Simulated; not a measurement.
Two structures of C$_{2}$H$_{4}$ClF, singlet, reached by relaxing down either side of one saddle point (PBE0-D4/def2-TZVP). Energies are electronic, without zero-point energy. Basis: def2-TZVPP and def2-QZVPP; cores frozen in the correlated methods. Extrapolation: Hartree–Fock as exp(−7.88 √X), correlation as X^−2.97. First:

```xyz
8
angstrom
F -0.5415 -0.9735 1.3322
C 0.1873 -0.6316 0.2326
Cl -0.2081 -1.7700 -1.0818
H 1.2399 -0.7997 0.4644
C -0.1145 0.7815 -0.1666
H 0.1289 1.4472 0.6644
H 0.4805 1.0629 -1.0352
H -1.1724 0.8830 -0.4101
```

Second:

F1  (-2.007, -0.211, 1.351)
C2  (0.765, -0.477, -0.186)
Cl3  (0.544, -1.761, -1.300)
H4  (1.299, -0.774, 0.709)
C5  (0.335, 0.759, -0.397)
H6  (0.528, 1.524, 0.345)
H7  (-0.186, 1.039, -1.304)
H8  (-1.279, -0.100, 0.782)
(Å)

Which bonds change from the first to the second?

C₂H₄ClF (CC(F)Cl) → C₂H₃Cl (C=CCl) + HF; bonds formed: F1–H8; bonds broken: F1–C2, C5–H8.

Give the saddle point's structure and its height above each. (An estimate is asked for; the value comes from the calculation.)

Computed: 2.898 eV above the first and 2.281 eV above the second (CCSD(T) at an estimated basis limit (MP2 extrapolated from triple and quadruple zeta, plus CCSD(T) − MP2 in triple zeta)).
F1  (-1.224, -0.721, 1.044)
C2  (0.421, -0.522, 0.021)
Cl3  (0.303, -1.752, -1.134)
H4  (0.983, -0.803, 0.901)
C5  (0.078, 0.803, -0.273)
H6  (0.570, 1.569, 0.316)
H7  (-0.186, 1.048, -1.294)
H8  (-0.945, 0.378, 0.417)
(Å)

T1 diagnostic: at most 0.020.

For scale, one of the runs: CCSD(T)/def2-TZVPP, 191 basis functions, launched by `dft run in.yaml --threads 2 --pin off --events-out ev --progress --plain --max-ram 4352MiB`. The run took 72 s on 2 CPU threads of an Arm Neoverse V2 (shared host), with 2.2 GiB of host memory at its peak.
